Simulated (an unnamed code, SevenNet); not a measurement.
**How the equilibrium volume per atom of rutile GeO2 moves with the method**

No measured value is used here.

```csv
level (code),value (Å³/atom)
SevenNet-0 (SevenNet),9.75
LDA (unnamed code),…
PBE (unnamed code),9.75
PBEsol (unnamed code),…
PBE-D4 (unnamed code),9.55
r²SCAN (unnamed code),9.30
r²SCAN-D4 (unnamed code),9.24
HSE06 (unnamed code),9.27
```

**Question.** Some entries are withheld; supply them.

**Answer.** 
- LDA (unnamed code), value (Å³/atom): 9.16
- PBEsol (unnamed code), value (Å³/atom): 9.42

Cutoffs and k meshes differ between the levels. The unnamed code's density-functional and Hartree–Fock values are scalar-relativistic unless marked +SOC, with PAW data made under PBE.

Machine-learned potentials (SevenNet-0) are trained on DFT data, which may include these solids.
